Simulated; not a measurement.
Ideal-gas functions of C$_{2}$H$_{4}$ClNS (`C/N=C(/S)Cl`) at 600 K and 1 bar, from a frequency run at PBE0-D4/def2-TZVP.

Molar mass 109.58 g/mol, point group Cs (symmetry number 1), electronic degeneracy 1, moments of inertia 125.161, 197.486, 319.533 u Å². Harmonic wavenumbers (cm⁻¹, unscaled): 86, 216, 239, 260, 345, 456, 545, 558, 857, 966, 1070, 1124, 1150, 1428, 1480, 1484, 1776, 2705, 3037, 3114, 3117.

Use S(trans) = R[1.5 ln M + 2.5 ln T − 1.1517]; rotational temperatures θ = 24.2544 K / I; S(rot) = R[ln(√π/σ · √(T³/θAθBθC)) + 1.5]; for each mode x = 1.438777 ν̃/T, S = R[x/(eˣ − 1) − ln(1 − e⁻ˣ)] and H = RT x/(eˣ − 1); 1 cm⁻¹ = 0.0119627 kJ/mol; R = 8.31446 J/(mol·K).

Question: By hand: the entropy, in J/(mol·K).

Answer: Translation 182.0. Rotation: θ = 0.1938, 0.1228, 0.0759 K, giving 123.3. Vibration, mode by mode: 21.46, 13.88, 13.06, 12.38, 10.12, 7.97, 6.66, 6.49, 3.65, 2.97, 2.44, 2.20, 2.10, 1.23, 1.12, 1.11, 0.63, 0.09, 0.05, 0.04, 0.04, in all 109.7. Electronic 0.0. Sum 415.0 J/(mol·K).

Question: By hand: H − E and G − E in kJ/mol, counted from the electronic energy.

Answer: Zero-point energy ½ × 26013 × 0.0119627 = 155.6; thermal vibration 34.1; translation, rotation and pV give 4 RT = 20.0. H − E = 209.7 kJ/mol, and G − E = 209.7 − 600 × 415.0/1000 = -39.3 kJ/mol.

Vibration gives 26 % of the entropy, 21.5 J/(mol·K) of it from the mode under 150 cm⁻¹: soft modes count most, and the harmonic formula is weakest for them. The sum counts one conformer and one mirror image; others add a mixing term.

Wall-clock times of runs on this molecule (9 atoms): PBE0-D4/def2-TZVP relaxation, 35 s; PBE0-D4/def2-TZVP vibrational analysis, 96 s. They ran on 4 threads of Arm Neoverse V2. The hosts were shared, so the times are rough. The program was a development build.
